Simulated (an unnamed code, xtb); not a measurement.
## Two isomers of C4H11N

Structure I: `CC(C)(C)N`, a singlet. Structure II: `CCCCN`, a singlet. Both are isolated molecules in the gas phase, relaxed with PBE-D3(BJ)/def2-SVP; the shapes shown needn't be the lowest conformers.

I (Å):

```tsv
atom	x (Å)	y (Å)	z (Å)
C	-0.7862	-0.5530	-1.7419
C	0.5476	-0.1590	-1.0876
C	1.0905	-1.3328	-0.2568
C	0.3397	1.0720	-0.1784
N	1.5131	0.0962	-2.1736
H	-1.5496	-0.8053	-0.9789
H	-0.6433	-1.4267	-2.4077
H	-1.1867	0.2817	-2.3553
H	1.2566	-2.2162	-0.9041
H	2.0607	-1.0675	0.2142
H	0.3881	-1.6103	0.5545
H	-0.3879	0.8728	0.6364
H	1.2976	1.3780	0.2926
H	-0.0404	1.9339	-0.7664
H	2.4079	0.3965	-1.7609
H	1.1885	0.9029	-2.7259
```

II (Å):

```yaml
atoms:
  - { symbol: C, position_ang: [-0.0289, -1.0460, -2.1206] }
  - { symbol: C, position_ang: [0.6897, -0.5526, -0.8648] }
  - { symbol: C, position_ang: [0.2326, -1.2476, 0.4206] }
  - { symbol: C, position_ang: [0.9706, -0.7793, 1.6888] }
  - { symbol: N, position_ang: [2.4151, -0.9911, 1.7331] }
  - { symbol: H, position_ang: [-1.1243, -0.8805, -2.0495] }
  - { symbol: H, position_ang: [0.3293, -0.5260, -3.0321] }
  - { symbol: H, position_ang: [0.1284, -2.1344, -2.2726] }
  - { symbol: H, position_ang: [1.7865, -0.7011, -0.9837] }
  - { symbol: H, position_ang: [0.5453, 0.5460, -0.7546] }
  - { symbol: H, position_ang: [-0.8610, -1.0891, 0.5587] }
  - { symbol: H, position_ang: [0.3666, -2.3491, 0.3103] }
  - { symbol: H, position_ang: [0.5202, -1.2831, 2.5721] }
  - { symbol: H, position_ang: [0.7817, 0.3077, 1.8372] }
  - { symbol: H, position_ang: [2.6279, -1.9823, 1.5545] }
  - { symbol: H, position_ang: [2.8747, -0.4697, 0.9758] }
```

Question: Estimate which is lower in electronic energy at CCSD(T)/def2-SVP + ΔMP2/def2-TZVPP, and by roughly how much.

Answer: The CCSD(T)/def2-SVP + ΔMP2/def2-TZVPP calculation puts structure I lower, by 6.6 kcal/mol.

How the difference moves with the method:

```csv
level,geometry,E(II) − E(I) (kcal/mol),departure from the last row (kcal/mol),"job, with rough time for the two"
GFN2-xTB,GFN2-xTB,+5.1,−1.6,optimisation
HF/STO-3G,GFN2-xTB,+2.6,−4.0,"single point, 0.3 s"
r2SCAN-D4/def2-SVP,GFN2-xTB,+5.4,−1.2,"single point, 2.5 s"
PBE-D3(BJ)/def2-SVP,PBE-D3(BJ)/def2-SVP,+4.1,−2.5,"optimisation, 13 s"
HF/def2-SVP,PBE-D3(BJ)/def2-SVP,+3.4,−3.2,part of the CCSD(T) run
MP2/def2-SVP,PBE-D3(BJ)/def2-SVP,+7.1,+0.5,part of the CCSD(T) run
CCSD(T)/def2-SVP,PBE-D3(BJ)/def2-SVP,+6.5,−0.1,single point
CCSD(T)/def2-SVP + ΔMP2/def2-TZVPP,PBE-D3(BJ)/def2-SVP,+6.6,,"single point, 31 s"
```

As drawn, both hold the same kinds of bond in the same numbers. Structure I has 3 methyl groups, II 1.

None of the levels shown reverses the order. The largest departure from CCSD(T)/def2-SVP + ΔMP2/def2-TZVPP is that of HF/STO-3G, 4.0 kcal/mol. The last row adds to CCSD(T) the change of the MP2 difference between the two basis sets, here +0.1 kcal/mol.

With thermal terms from frequencies at re-optimised GFN2-xTB minima (ideal gas, soft modes damped towards free rotors, one conformer each, 298.15 K, 1 atm): the zero-point term adds +0.9 kcal/mol; ΔH is +7.4 and ΔG +7.0 kcal/mol.

The correlated steps freeze 5 core orbitals. Programs: unnamed code, xtb 6.7.1; the last row on 2 threads of Intel(R) Xeon(R) 6975P-C (Granite Rapids) on a shared host.
